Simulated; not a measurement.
Input:
A basis named .json is the Basis Set Exchange file of that set.

Input:
```yaml
crystal:
  periodic: [false, false, false]
  atoms:
    - {symbol: Si, position_ang: [-0.00000000, -0.00000000, -0.55023073]}
    - {symbol: O, position_ang: [0.00000000, 0.00000000, 0.96290378]}
basis:
  gaussian:
    orbitals: def2-QZVPPD.json
total_charge: 1
magnetization: {spin_polarized: true, initial_magnetization: 1}
correlation: {method: ccsd_t, electrons: outside_noble_gas}
```

**Question.** Predict the final energy.

**Answer.** -363.80690 Eh (CCSD(T)/def2-QZVPPD). The basis has 142 functions. This is the ²Σ⁺ state of SiO⁺. Its UHF reference is a saddle point and not the lowest Hartree–Fock solution, though it gives the lowest CCSD energy of those tried. The T1 diagnostic is large (0.078), so the single-reference result calls for caution.

This state (charge 1, doublet) is run at the relaxed geometry of the species with charge 0 and multiplicity 1.
